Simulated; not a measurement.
Job for the program: R-wB97M-V/def2-TZVPPD on CH3F (SMILES CF). Files ending in .json are basis or fitting sets from the Basis Set Exchange.

Input:
```yaml
crystal:
  periodic: [false, false, false]
  atoms:
    - {symbol: C, position_ang: [-0.57559827, -0.12754551, -0.26769567]}
    - {symbol: F, position_ang: [0.33471154, -1.13373242, 0.06467299]}
    - {symbol: H, position_ang: [-1.44611109, -0.59052219, -0.73301743]}
    - {symbol: H, position_ang: [-0.86134994, 0.39414884, 0.64465849]}
    - {symbol: H, position_ang: [-0.09280936, 0.55699677, -0.96554066]}
basis:
  gaussian:
    orbitals: def2-TZVPPD.json
hamiltonian:
  xc: {name: wB97M-V}
scf: {lower_state_search: off}
```

The head of its log:

```
WARN dft: RAYON_NUM_THREADS=1 ignored (pool sized by the plan → 1); use --threads N
Functional definition: wB97M-V
these checks for a lower state are left out or cut short: stability, starts, cluster_reference, orbital_swaps, neighbouring_geometries, increment
integrals: 0.04 GiB planned
548 factors; their error is unknown
integrals: 0.07 GiB planned
177 factors; integrals over basis functions are off by at most 2.3e-5 eV
mean field: 0.45 GiB planned
mean field evaluation 1: about -3801.6790 eV, gradient 2.5e1 eV
mean field evaluation 2: about -3802.1639 eV, gradient 2.2e1 eV
```

What total energy does the run end on?

-139.7493 hartree.
